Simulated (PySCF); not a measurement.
Gas-phase reaction: 2 (CH₃)₂SiF₂ + C₃H₈ → 2 (CH₃)₃SiF + CH₂F₂

Energies from PySCF (xtb for GFN2), thermal terms from the rigid-rotor harmonic-oscillator model, ideal gas at 1 bar. † marks an energy on the PBE0/def2-TZVP geometry and frequencies; other levels use their own. MP2 freezes the core. 6-31G* has spherical d functions here. All species are closed-shell singlets. MP2 isn't extrapolated to the basis-set limit.

HF/6-31G* gives ΔH°(298 K) = 368 kJ.

Task: What do GFN2-xTB, MP2/def2-SVP†, M06-2X/def2-TZVP† give?

Result: GFN2-xTB: 374 kJ; MP2/def2-SVP†: 349 kJ; M06-2X/def2-TZVP†: 362 kJ. For scale, ΔH°(298 K) is 368 kJ at this level, 353 kJ at ωB97M-V/def2-TZVP†, and runs from 308 to 374 kJ over the 18 levels computed († marks an energy on the PBE0/def2-TZVP geometry).
